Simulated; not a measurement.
in.yaml

```yaml
crystal:
  periodic: [false, false, false]
  atoms:
    - {symbol: Ti, position_ang: [0.000000, 0.000000, 1.732600]}
    - {symbol: C, position_ang: [0.000000, 0.000000, -0.291200]}
    - {symbol: O, position_ang: [0.000000, 0.000000, -1.441400]}
basis:
  gaussian: {orbitals: def2-SVP}
magnetization: {spin_polarized: false, initial_magnetization: 2}
correlation: {method: ccsd, electrons: outside_noble_gas}
scf: {lower_state_search: full}
```

```sh
$ dft run in.yaml --threads 1 --pin off --events-out ev --progress --plain --max-ram 2393MiB
```

Log:

```
622 factors; integrals over basis functions are off by at most 1.4e-3 eV
mean field evaluation 1: about -26134.2980 eV, gradient 4.2e1 eV
mean field evaluation 2: about -26134.4093 eV, gradient 4.2e1 eV
mean field evaluation 4: about -26144.6002 eV, gradient 1.9e1 eV
mean field evaluation 8: about -26146.4155 eV, gradient 1.3e0 eV
mean field evaluation 16: about -26146.4673 eV, gradient 4.4e-5 eV
mean field evaluation 32: about -26146.5699 eV, gradient 7.1e-6 eV
mean field evaluation 64: about -26146.4673 eV, gradient 1.2e-4 eV
mean field evaluation 96: about -26145.7642 eV, gradient 2.3e-5 eV
mean field evaluation 128: about -26144.8854 eV, gradient 1.4e-4 eV
mean field evaluation 160: about -26145.8659 eV, gradient 1.5e0 eV
...
mean field evaluation 3040: about -26144.3686 eV, gradient 9.5e-1 eV
mean field evaluation 3072: about -26146.1329 eV, gradient 2.4e-2 eV
mean field evaluation 3104: about -26146.2234 eV, gradient 2.2e0 eV
mean field evaluation 3136: about -26147.5693 eV, gradient 2.9e0 eV
mean field evaluation 3168: about -26145.6312 eV, gradient 2.5e0 eV
mean field evaluation 3200: about -26145.6233 eV, gradient 1.0e0 eV
mean field evaluation 3232: about -26145.8722 eV, gradient 1.1e-3 eV
mean field evaluation 3264: about -26145.8475 eV, gradient 1.3e-1 eV
mean field evaluation 3296: about -26145.8534 eV, gradient 2.4e-4 eV
determinant -26146.56991747 eV, -960.8687216853 hartree, with singles and doubles -26156.63757912 eV, -961.2387014271 hartree
determinant -26146.46732639 eV, -960.8649515326 hartree, with singles and doubles -26156.66866064 eV, -961.2398436518 hartree
determinant -26146.30406552 eV, -960.8589518065 hartree, with singles and doubles -26156.35872315 eV, -961.2284536590 hartree
determinant -26146.21576217 eV, -960.8557067181 hartree, with singles and doubles -26156.37432268 eV, -961.2290269312 hartree
determinant -26145.87217895 eV, -960.8430802676 hartree, with singles and doubles -26156.25375691 eV, -961.2245962210 hartree
determinant -26145.82997165 eV, -960.8415291780 hartree, with singles and doubles -26156.16744755 eV, -961.2214244106 hartree
determinant -26145.76416918 eV, -960.8391109818 hartree, with singles and doubles -26156.21903922 eV, -961.2233203694 hartree
determinant -26145.65269147 eV, -960.8350142517 hartree, with singles and doubles -26156.06570763 eV, -961.2176855373 hartree
determinant -26145.19904086 eV, -960.8183428994 hartree, with singles and doubles -26154.77785759 eV, -961.1703579213 hartree
determinant -26145.16449151 eV, -960.8170732342 hartree, with singles and doubles -26154.72439663 eV, -961.1683932672 hartree
determinant -26145.08882727 eV, -960.8142926246 hartree, with singles and doubles -26154.88832439 eV, -961.1744175013 hartree
determinant -26144.88542725 eV, -960.8068178117 hartree, with singles and doubles -26154.95741968 eV, -961.1769567063 hartree
determinant -26144.26535059 eV, -960.7840304148 hartree, with singles and doubles -26154.06684268 eV, -961.1442286054 hartree
determinant -26144.06930937 eV, -960.7768260326 hartree, with singles and doubles -26154.08461990 eV, -961.1448819062 hartree
determinant -26143.77336264 eV, -960.7659501910 hartree, with singles and doubles -26153.53400671 eV, -961.1246472446 hartree
determinant -26143.58291649 eV, -960.7589514240 hartree, with singles and doubles -26153.70472003 eV, -961.1309208433 hartree
determinant -26143.39152727 eV, -960.7519180000 hartree, with singles and doubles -26152.98085882 eV, -961.1043194344 hartree
determinant -26143.19921691 eV, -960.7448507246 hartree, with singles and doubles -26152.88678936 eV, -961.1008624456 hartree
determinant -26146.56991747 eV, -960.8687216853 hartree, with singles and doubles -26156.68774854 eV, -961.2405451190 hartree
determinant -26146.46732639 eV, -960.8649515326 hartree, with singles and doubles -26156.70257608 eV, -961.2410900213 hartree
determinant -26146.30406552 eV, -960.8589518065 hartree, with singles and doubles -26156.40631724 eV, -961.2302027095 hartree
determinant -26146.21576217 eV, -960.8557067181 hartree, with singles and doubles -26156.40777404 eV, -961.2302562459 hartree
determinant -26145.87217895 eV, -960.8430802676 hartree, with singles and doubles -26156.39720165 eV, -961.2298677178 hartree
determinant -26145.82997165 eV, -960.8415291780 hartree, with singles and doubles -26156.20212625 eV, -961.2226988290 hartree
determinant -26145.76416918 eV, -960.8391109818 hartree, with singles and doubles -26156.24614750 eV, -961.2243165801 hartree
determinant -26145.87217895 eV, -960.8430802676 hartree, with singles and doubles -26156.25376015 eV, -961.2245963400 hartree
determinant -26145.87217895 eV, -960.8430802676 hartree, with singles and doubles -26156.39720465 eV, -961.2298678280 hartree
determinant -26145.85338220 eV, -960.8423894997 hartree, with singles and doubles -26156.25142521 eV, -961.2245105323 hartree
determinant -26145.85338220 eV, -960.8423894997 hartree, with singles and doubles -26156.42504464 eV, -961.2308909290 hartree
unrestricted determinant -26147.44959620 eV, -960.9010492824 hartree, S^2 2.9384
11 core orbitals not correlated: weight in the atoms' cores, before any rotation towards them, 0.997 or more for the frozen orbitals, at most 0.002 for the correlated occupied ones
reference -26146.46732639 eV, -960.8649515326 hartree; 8, 6 occupied and 40, 42 virtual orbitals, 622 factors
second order -9.45392973 eV of doubles, -0.00968459 eV of singles
cycle   1  -10.23525764 eV  change   -7.9e-6 eV  update   5.5e-6
WARN: the results are in doubt because among natural orbitals full CI differs from the method by -0.135 eV
Total energy: -26156.70258403 eV, -961.2410903134 hartree
In doubt: among natural orbitals full CI differs from the method by -0.135 eV
```

Ran on 1 thread of Arm Neoverse V2, shared host: 2 min wall, 0.21 GiB peak host memory.
